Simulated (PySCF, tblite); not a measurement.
# C₂H₃Al: Lewis adducts, NMR shifts

What do calculations give for the Lewis adducts, NMR shifts of C₂H₃Al (`C#[C][AlH2]`)?

Computed with tblite 0.8.0 and PySCF 2.14.0 and routines of our own; the level stands in each step. Atoms count from 0.

### Step 1. The starting structure

6 atoms, charge 0, multiplicity 1; geometry from: start built from the parent or by distance geometry.

### Step 2. Geometry optimisation with GFN2-xTB

What the job is given:

```
{"job": {"kind": "relax", "xc": "GFN2-xTB", "basis": "xTB"}, "charge": 0, "multiplicity": 1}
C      1.854500     0.338200     0.108200
C      0.644100     0.091600     0.077100
Al    -1.239400    -0.331700     0.052000
H      2.876000     0.600900     0.105100
H     -2.275900     0.708700    -0.654800
H     -1.853200    -1.403700     1.042300
```

Launch:

```
$ OMP_NUM_THREADS=1 python redox_run.py task.json out
```

The driver reads the jobs from task.json and runs them one after another.

What it wrote:

```text
step      E/eV     max force
  0    -184.70362    2.285
  1    -184.65041    5.480
  2    -184.76789    0.798
  3    -184.78875    0.643
  4    -184.82531    0.461
  5    -184.82943    0.316
  6    -184.83276    0.132
  7    -184.83302    0.083
  8    -184.83355    0.099
  9    -184.83409    0.134
 10    -184.83486    0.144
 11    -184.83524    0.085
 12    -184.83538    0.039
 13    -184.83546    0.041
 14    -184.83560    0.068
 15    -184.83578    0.077
 16    -184.83594    0.048
 17    -184.83604    0.033
 18    -184.83614    0.043
 19    -184.83631    0.085
 20    -184.83655    0.112
 21    -184.83677    0.088
 22    -184.83687    0.035
 23    -184.83691    0.022
 24    -184.83695    0.031
 25    -184.83699    0.032
 26    -184.83701    0.017
 27    -184.83702    0.003
```

The steps of the relaxation: (the energy doesn't fall at every step)

| step | energy from step 0 (eV) | largest force (eV/Å) |
| --- | --- | --- |
| 0 | 0.0000 | 2.2846 |
| 1 | 0.0532 | 5.4797 |
| 2 | -0.0643 | 0.7980 |
| 3 | -0.0851 | 0.6434 |
| 4 | -0.1217 | 0.4607 |
| 5 | -0.1258 | 0.3163 |
| 6 | -0.1291 | 0.1322 |
| 7 | -0.1294 | 0.0826 |
| 8 | -0.1299 | 0.0986 |
| 9 | -0.1305 | 0.1336 |
| 10 | -0.1312 | 0.1438 |
| 11 | -0.1316 | 0.0851 |
| 12 | -0.1318 | 0.0391 |
| 13 | -0.1318 | 0.0408 |
| 14 | -0.1320 | 0.0675 |
| 15 | -0.1322 | 0.0774 |
| 16 | -0.1323 | 0.0481 |
| 17 | -0.1324 | 0.0332 |
| 18 | -0.1325 | 0.0433 |
| 19 | -0.1327 | 0.0853 |
| 20 | -0.1329 | 0.1122 |
| 21 | -0.1332 | 0.0884 |
| 22 | -0.1333 | 0.0347 |
| 23 | -0.1333 | 0.0223 |
| 24 | -0.1333 | 0.0311 |
| 25 | -0.1334 | 0.0322 |
| 26 | -0.1334 | 0.0165 |
| 27 | -0.1334 | 0.0030 |

Distances of close pairs at the start and the end, largest changes first:

| bond | before (Å) | after (Å) | change (Å) |
| --- | --- | --- | --- |
| Al2–H4 | 1.630 | 1.550 | -0.080 |
| Al2–H5 | 1.583 | 1.550 | -0.033 |
| C0–C1 | 1.236 | 1.214 | -0.022 |
| C1–Al2 | 1.931 | 1.944 | +0.013 |
| C0–H3 | 1.055 | 1.056 | +0.001 |

The end geometry stands in the next job.

### Step 3. Vibrational analysis with GFN2-xTB

What the job is given:

```
{"job": {"kind": "ir", "xc": "GFN2-xTB", "basis": "xTB"}, "charge": 0, "multiplicity": 1}
C      1.849819     0.355887     0.095798
C      0.658572     0.123950     0.115029
Al    -1.250320    -0.240609     0.139762
H      2.886390     0.557097     0.079453
H     -2.270265     0.610112    -0.659588
H     -1.867951    -1.402456     0.959407
```

What it wrote:

```text
mode    cm-1     km/mol
  1     140.1      0.26
  2     153.0      2.03
  3     455.3    115.36
  4     555.0     14.53
  5     652.7     70.48
  6     691.0     35.82
  7     703.9    120.67
  8     806.2    398.45
  9    1762.8    416.44
 10    1775.1    148.43
 11    2114.9     54.06
 12    3311.9      3.83
ZPE 78.486  H(298)-E 94.140  G(298)-E 11.098 kJ/mol  S 278.53 J/(mol K)
```

The strongest bands and the atoms that carry them (share of the mass-weighted mode):

| cm⁻¹ | km/mol | atoms |
| --- | --- | --- |
| 455 | 115.4 | H5 37 %, H4 37 %, C1 16 %, Al2 10 % |
| 653 | 70.5 | H5 29 %, H4 29 %, H3 22 % |
| 691 | 35.8 | H3 80 %, C0 18 % |
| 704 | 120.7 | H3 58 %, H4 12 %, H5 12 %, C0 12 % |
| 806 | 398.4 | H4 45 %, H5 45 % |
| 1763 | 416.4 | H5 48 %, H4 46 % |
| 1775 | 148.4 | H4 50 %, H5 48 % |
| 2115 | 54.1 | C1 55 %, C0 37 % |

### Step 4. Geometry optimisation at PBE0-D3(BJ)/ma-def2-SVP

Settings changed since step 3:

```diff
@@ -1,2 +1,2 @@
-{"job": {"kind": "ir", "xc": "GFN2-xTB", "basis": "xTB"}, "charge": 0, "multiplicity": 1}
+{"job": {"xc": "PBE0", "basis": "ma-def2-SVP", "d3": "d3bj", "grid": 1, "kind": "geom"}, "charge": 0, "multiplicity": 1}
 C      1.849819     0.355887     0.095798
```

What it wrote:

```text
step   0  E = -320.01506371  max force = 0.027187
step   1  E = -320.01653654  max force = 0.005435
step   2  E = -320.01674637  max force = 0.002686
step   3  E = -320.01698371  max force = 0.005113
step   4  E = -320.01721771  max force = 0.002987
step   5  E = -320.01737244  max force = 0.000391
step   6  E = -320.01737561  max force = 0.000237
optimisation converged
```

Run time: 8.1 s. Hardware: 1 thread of Arm Neoverse V1, shared host.

Step by step:

| step | energy from step 0 (eV) | largest force component (eV/Å) |
| --- | --- | --- |
| 0 | 0.0000 | 1.3980 |
| 1 | -0.0401 | 0.2795 |
| 2 | -0.0458 | 0.1381 |
| 3 | -0.0522 | 0.2629 |
| 4 | -0.0586 | 0.1536 |
| 5 | -0.0628 | 0.0201 |
| 6 | -0.0629 | 0.0122 |

Distances of close pairs at the start and the end, largest changes first:

| bond | before (Å) | after (Å) | change (Å) |
| --- | --- | --- | --- |
| Al2–H5 | 1.550 | 1.584 | +0.034 |
| Al2–H4 | 1.550 | 1.584 | +0.034 |
| C1–Al2 | 1.944 | 1.916 | -0.028 |
| C0–H3 | 1.056 | 1.077 | +0.021 |
| C0–C1 | 1.214 | 1.223 | +0.009 |

The end geometry:

```
C     1.7627    0.5169    0.3253
C     0.5971    0.1717    0.1908
Al   -1.2303   -0.3624   -0.0222
H     2.7878    0.8226    0.4482
H    -2.1680    0.4977   -0.9652
H    -1.7437   -1.6453    0.7523
```

| at the end point | value |
| --- | --- |
| point group (found at 0.08 Å tolerance) | C2v |
| rotational constants (GHz, main isotopes) | 129.9, 4.724, 4.558 |
| dipole moment (D) | 0.50 |

### Step 5. Geometry optimisation with GFN2-xTB

This step treats C₃H₉N, `CN(C)C`.

What the job is given:

```
{"job": {"kind": "relax", "xc": "GFN2-xTB", "basis": "xTB"}, "charge": 0, "multiplicity": 1}
N      0.022400     0.002400     0.044000
C      0.188300     1.382500     0.263400
C     -1.256200    -0.559500     0.221500
C      1.087000    -0.807000    -0.290000
H     -0.445300     1.957100    -0.409200
H     -0.172600     1.592000     1.315800
H      1.270100     1.653800     0.164700
H     -1.981500     0.048900    -0.399100
H     -1.367200    -1.629900     0.014200
H     -1.625900    -0.393400     1.276800
H      1.155500    -1.025400    -1.376100
H      1.066200    -1.847300     0.196200
H      2.050300    -0.373400     0.063800
```

What it wrote:

```text
step      E/eV     max force
  0    -378.28571    2.984
  1    -378.48177    0.671
  2    -378.52160    0.421
  3    -378.54167    0.318
  4    -378.55685    0.230
  5    -378.56017    0.157
  6    -378.56321    0.165
  7    -378.56526    0.105
  8    -378.56669    0.098
  9    -378.56746    0.097
 10    -378.56826    0.103
 11    -378.56946    0.118
 12    -378.57129    0.130
 13    -378.57389    0.180
 14    -378.57791    0.241
 15    -378.58467    0.324
 16    -378.59480    0.448
 17    -378.61788    0.647
 18    -378.64105    0.497
 19    -378.66146    0.441
 20    -378.67783    0.395
 21    -378.69303    0.396
 22    -378.73732    0.392
 23    -378.75539    0.279
 24    -378.77222    0.273
 25    -378.78082    0.296
 26    -378.78803    0.213
 27    -378.79410    0.166
 28    -378.79828    0.142
 29    -378.80216    0.156
 30    -378.80537    0.162
 31    -378.80835    0.132
 32    -378.81143    0.130
 33    -378.81563    0.153
 34    -378.82185    0.211
 35    -378.82942    0.282
 36    -378.83693    0.305
 37    -378.84611    0.272
 38    -378.85793    0.291
 39    -378.87232    0.306
 40    -378.88684    0.275
 41    -378.89754    0.252
 42    -378.90323    0.154
 43    -378.90148    0.250
 44    -378.90695    0.082
 45    -378.90756    0.049
 46    -378.90811    0.044
 47    -378.90826    0.040
 48    -378.90852    0.030
 49    -378.90890    0.034
 50    -378.90908    0.035
 51    -378.90926    0.038
 52    -378.90942    0.036
 53    -378.90959    0.028
 54    -378.90972    0.027
 55    -378.90980    0.023
 56    -378.90986    0.019
 57    -378.90991    0.014
 58    -378.90994    0.010
 59    -378.90995    0.008
```

Along the way: (not every step is listed)

| step | energy from step 0 (eV) | largest force (eV/Å) |
| --- | --- | --- |
| 0 | 0.0000 | 2.9843 |
| 1 | -0.1961 | 0.6712 |
| 2 | -0.2359 | 0.4207 |
| 3 | -0.2560 | 0.3180 |
| 4 | -0.2711 | 0.2295 |
| 5 | -0.2745 | 0.1569 |
| 6 | -0.2775 | 0.1649 |
| 7 | -0.2796 | 0.1048 |
| 8 | -0.2810 | 0.0980 |
| 12 | -0.2856 | 0.1299 |
| 16 | -0.3091 | 0.4484 |
| 20 | -0.3921 | 0.3954 |
| 24 | -0.4865 | 0.2726 |
| 28 | -0.5126 | 0.1422 |
| 32 | -0.5257 | 0.1295 |
| 36 | -0.5512 | 0.3053 |
| 40 | -0.6011 | 0.2754 |
| 44 | -0.6212 | 0.0819 |
| 48 | -0.6228 | 0.0304 |
| 52 | -0.6237 | 0.0358 |
| 54 | -0.6240 | 0.0267 |
| 55 | -0.6241 | 0.0228 |
| 56 | -0.6241 | 0.0194 |
| 57 | -0.6242 | 0.0142 |
| 58 | -0.6242 | 0.0100 |
| 59 | -0.6242 | 0.0081 |

Close pairs (by a distance rule), those that changed most:

| bond | before (Å) | after (Å) | change (Å) |
| --- | --- | --- | --- |
| N0–C3 | 1.378 | 1.447 | +0.069 |
| C3–H11 | 1.148 | 1.089 | -0.060 |
| C1–H5 | 1.132 | 1.089 | -0.043 |
| C2–H9 | 1.130 | 1.089 | -0.041 |
| N0–C1 | 1.407 | 1.447 | +0.040 |
| N0–C2 | 1.408 | 1.447 | +0.039 |
| C1–H6 | 1.120 | 1.089 | -0.030 |
| C2–H7 | 1.132 | 1.102 | -0.030 |

The next job starts from the end point, and lists it.

### Step 6. Infrared spectrum with GFN2-xTB

What the job is given:

```
{"job": {"kind": "ir", "xc": "GFN2-xTB", "basis": "xTB"}, "charge": 0, "multiplicity": 1}
N      0.133559    -0.108427     0.525701
C      0.217638     1.328902     0.381195
C     -1.225913    -0.575934     0.359059
C      1.038401    -0.778696    -0.383103
H     -0.057511     1.672510    -0.629542
H     -0.449673     1.800241     1.100985
H      1.237443     1.649066     0.590462
H     -1.636860    -0.348864    -0.638311
H     -1.253512    -1.654409     0.507768
H     -1.859009    -0.105821     1.110457
H      0.802057    -0.583715    -1.441993
H      0.989304    -1.852551    -0.209620
H      2.055300    -0.441328    -0.187106
```

What it wrote:

```text
mode    cm-1     km/mol
  1     217.9      0.00
  2     236.2      0.25
  3     237.7      0.26
  4     372.2     11.41
  5     422.6      0.65
  6     423.9      0.65
  7     872.0     20.79
  8    1025.1      0.00
  9    1060.1      8.65
 10    1060.6      8.14
 11    1080.4      9.04
 12    1080.6      9.15
 13    1190.3     15.65
 14    1276.1      4.99
 15    1277.3      5.18
 16    1412.8      2.85
 17    1412.9      2.86
 18    1429.2      0.01
 19    1486.5      2.32
 20    1486.9      4.09
 21    1487.1      3.85
 22    1495.7      1.67
 23    1495.8      1.62
 24    1505.1     10.60
 25    2832.0     25.89
 26    2832.6     26.29
 27    2847.6    245.80
 28    3008.4      2.01
 29    3013.8      6.27
 30    3015.1     14.44
 31    3017.0     26.87
 32    3018.6     82.09
 33    3020.3    107.11
ZPE 308.940  H(298)-E 326.087  G(298)-E 239.444 kJ/mol  S 290.60 J/(mol K)
```

Hardware: 1 thread of Arm Neoverse V1, shared host.

Which atoms move in the most intense modes:

| cm⁻¹ | km/mol | atoms |
| --- | --- | --- |
| 872 | 20.8 | C2 23 %, C3 23 %, C1 23 %, N0 11 % |
| 1190 | 15.7 | N0 22 %, H4 10 % |
| 2832 | 25.9 | H4 61 %, H7 28 % |
| 2833 | 26.3 | H10 56 %, H7 33 % |
| 2848 | 245.8 | H10 33 %, H7 32 %, H4 28 % |
| 3017 | 26.9 | H11 36 %, H12 20 %, H5 13 %, H8 13 % |
| 3019 | 82.1 | H5 29 %, H11 18 %, H8 17 %, H12 14 % |
| 3020 | 107.1 | H5 40 %, H11 28 %, H8 18 % |

### Step 7. Optimising the geometry at PBE0-D3(BJ)/ma-def2-SVP

This step treats C₃H₉N, `CN(C)C`.

Settings changed since step 6:

```diff
@@ -1,2 +1,2 @@
-{"job": {"kind": "ir", "xc": "GFN2-xTB", "basis": "xTB"}, "charge": 0, "multiplicity": 1}
+{"job": {"xc": "PBE0", "basis": "ma-def2-SVP", "d3": "d3bj", "grid": 1, "kind": "geom"}, "charge": 0, "multiplicity": 1}
 N      0.133559    -0.108427     0.525701
```

What it wrote:

```text
step   0  E = -174.14174045  max force = 0.012452
step   1  E = -174.14294659  max force = 0.002112
step   2  E = -174.14296720  max force = 0.000127
step   3  E = -174.14296228  max force = 0.000176
step   4  E = -174.14296642  max force = 0.000159
optimisation converged
```

Wall time 20 s (1 thread of Arm Neoverse V1, shared host); peak memory 0.47 GiB.

The steps of the relaxation:

| step | energy from step 0 (eV) | largest force component (eV/Å) |
| --- | --- | --- |
| 0 | 0.0000 | 0.6403 |
| 1 | -0.0328 | 0.1086 |
| 2 | -0.0334 | 0.0065 |
| 3 | -0.0332 | 0.0091 |
| 4 | -0.0334 | 0.0082 |

Distances of close pairs at the start and the end, largest changes first:

| bond | before (Å) | after (Å) | change (Å) |
| --- | --- | --- | --- |
| C3–H10 | 1.102 | 1.115 | +0.013 |
| C2–H7 | 1.102 | 1.115 | +0.013 |
| C1–H4 | 1.102 | 1.115 | +0.013 |
| C1–H5 | 1.089 | 1.101 | +0.012 |
| C3–H11 | 1.089 | 1.101 | +0.012 |
| C2–H8 | 1.089 | 1.101 | +0.012 |
| C1–H6 | 1.089 | 1.101 | +0.012 |
| C3–H12 | 1.089 | 1.101 | +0.012 |

The end geometry:

| atom | x (Å) | y (Å) | z (Å) |
| --- | --- | --- | --- |
| N0 | 0.1263 | -0.1000 | 0.4940 |
| C1 | 0.2167 | 1.3328 | 0.3844 |
| C2 | -1.2251 | -0.5799 | 0.3653 |
| C3 | 1.0403 | -0.7800 | -0.3868 |
| H4 | -0.0780 | 1.7123 | -0.6220 |
| H5 | -0.4375 | 1.8124 | 1.1285 |
| H6 | 1.2482 | 1.6644 | 0.5796 |
| H7 | -1.6648 | -0.3807 | -0.6401 |
| H8 | -1.2600 | -1.6667 | 0.5369 |
| H9 | -1.8720 | -0.0996 | 1.1154 |
| H10 | 0.8196 | -0.6026 | -1.4655 |
| H11 | 1.0010 | -1.8659 | -0.2103 |
| H12 | 2.0715 | -0.4452 | -0.1959 |

| at the end point | value |
| --- | --- |
| point group (found at 0.08 Å tolerance) | C3v |
| rotational constants (GHz, main isotopes) | 8.761, 8.760, 4.941 |
| dipole moment (D) | 0.52 |

### Step 8. Single point (C₂H₃Al): wB97X-D3(BJ)/ma-def2-TZVP

Geometry: PBE0-D3(BJ)/ma-def2-SVP.

What the job is given:

```
{"job": {"kind": "sp", "xc": "wB97X", "basis": "ma-def2-TZVP", "d3": "d3bj", "grid": 2}, "charge": 0, "multiplicity": 1}
C      1.762699     0.516859     0.325290
C      0.597106     0.171714     0.190798
Al    -1.230318    -0.362450    -0.022196
H      2.787845     0.822574     0.448196
H     -2.167981     0.497705    -0.965185
H     -1.743716    -1.645321     0.752262
```

What it wrote:

```text
coarse grid: 5656 points
cycle   1  E = -320.4365719006  dE = -3.730e-03  |g| = 3.131e-01  |ddm| = 2.446e+00
cycle   2  E = -320.4555136793  dE = -1.894e-02  |g| = 2.177e-01  |ddm| = 9.141e-01
cycle   3  E = -320.4657057706  dE = -1.019e-02  |g| = 6.924e-02  |ddm| = 2.881e-01
cycle   4  E = -320.4668281693  dE = -1.122e-03  |g| = 2.861e-02  |ddm| = 1.340e-01
cycle   5  E = -320.4670423120  dE = -2.141e-04  |g| = 2.169e-03  |ddm| = 6.786e-02
cycle   6  E = -320.4670455255  dE = -3.214e-06  |g| = 5.720e-04  |ddm| = 1.422e-02
final grid: 50424 points
cycle   7  E = -320.4622238742  dE = -1.308e-05  |g| = 2.267e-03  |ddm| = 5.171e-02
cycle   8  E = -320.4622242835  dE = -4.093e-07  |g| = 9.910e-04  |ddm| = 3.889e-03
cycle   9  E = -320.4622243709  dE = -8.743e-08  |g| = 1.450e-04  |ddm| = 9.402e-04
cycle  10  E = -320.4622243776  dE = -6.692e-09  |g| = 1.369e-04  |ddm| = 2.253e-04
cycle  11  E = -320.4622243832  dE = -5.581e-09  |g| = 2.603e-05  |ddm| = 1.063e-04
converged SCF energy = -320.4622243832
```

It took 2.7 s on 1 thread of Arm Neoverse V1, shared host; peak memory 0.48 GiB.

### Step 9. Optimising the geometry with GFN2-xTB

This step treats C2H4Al−, `C#[C][AlH3-]`.

What the job is given:

```
{"job": {"kind": "relax", "xc": "GFN2-xTB", "basis": "xTB"}, "charge": -1, "multiplicity": 1}
C      1.778900     0.510700     0.320000
C      0.586400     0.180400     0.167800
Al    -1.212900    -0.370100    -0.019000
H      2.785400     0.837200     0.427600
H     -2.171200     0.493900    -0.953800
H     -1.754700    -1.647000     0.743500
H     -0.902900    -1.248900    -1.328400
```

What it wrote:

```text
step      E/eV     max force
  0    -204.15411    5.065
  1    -204.08645   11.124
  2    -204.58010    1.910
  3    -204.77429    1.263
  4    -205.06884    2.152
  5    -205.14152    1.253
  6    -205.22969    0.498
  7    -205.24663    0.517
  8    -205.25904    0.327
  9    -205.26654    0.285
 10    -205.27569    0.408
 11    -205.28199    0.344
 12    -205.28440    0.116
 13    -205.28486    0.070
 14    -205.28522    0.090
 15    -205.28587    0.163
 16    -205.28677    0.177
 17    -205.28811    0.198
 18    -205.29006    0.238
 19    -205.29254    0.291
 20    -205.29449    0.304
 21    -205.29566    0.122
 22    -205.29651    0.112
 23    -205.29801    0.220
 24    -205.30037    0.259
 25    -205.30256    0.164
 26    -205.30352    0.104
 27    -205.30392    0.200
 28    -205.30417    0.059
 29    -205.30440    0.051
 30    -205.30485    0.035
 31    -205.30506    0.034
 32    -205.30522    0.068
 33    -205.30532    0.073
 34    -205.30547    0.063
 35    -205.30564    0.031
 36    -205.30573    0.017
 37    -205.30575    0.026
 38    -205.30577    0.029
 39    -205.30579    0.027
 40    -205.30581    0.020
 41    -205.30583    0.009
```

Hardware: 1 thread of Arm Neoverse V1, shared host.

Along the way: (not every step is listed) (the energy doesn't fall at every step)

| step | energy from step 0 (eV) | largest force (eV/Å) |
| --- | --- | --- |
| 0 | 0.0000 | 5.0647 |
| 1 | 0.0677 | 11.1244 |
| 2 | -0.4260 | 1.9103 |
| 3 | -0.6202 | 1.2629 |
| 4 | -0.9147 | 2.1520 |
| 5 | -0.9874 | 1.2535 |
| 6 | -1.0756 | 0.4978 |
| 7 | -1.0925 | 0.5166 |
| 8 | -1.1049 | 0.3271 |
| 10 | -1.1216 | 0.4084 |
| 12 | -1.1303 | 0.1156 |
| 14 | -1.1311 | 0.0901 |
| 16 | -1.1327 | 0.1772 |
| 18 | -1.1360 | 0.2385 |
| 20 | -1.1404 | 0.3038 |
| 22 | -1.1424 | 0.1123 |
| 24 | -1.1463 | 0.2587 |
| 26 | -1.1494 | 0.1041 |
| 28 | -1.1501 | 0.0589 |
| 30 | -1.1507 | 0.0350 |
| 32 | -1.1511 | 0.0678 |
| 34 | -1.1514 | 0.0626 |
| 36 | -1.1516 | 0.0173 |
| 37 | -1.1516 | 0.0260 |
| 38 | -1.1517 | 0.0291 |
| 39 | -1.1517 | 0.0274 |
| 40 | -1.1517 | 0.0197 |
| 41 | -1.1517 | 0.0091 |

Distances of close pairs at the start and the end, largest changes first:

| bond | before (Å) | after (Å) | change (Å) |
| --- | --- | --- | --- |
| C1–Al2 | 1.891 | 2.016 | +0.125 |
| Al2–H5 | 1.583 | 1.624 | +0.041 |
| C0–C1 | 1.247 | 1.212 | -0.035 |
| Al2–H4 | 1.593 | 1.623 | +0.030 |
| Al2–H6 | 1.607 | 1.624 | +0.017 |
| C0–H3 | 1.064 | 1.062 | -0.001 |

The end geometry stands in the next job.

[end of part 1 of 4]
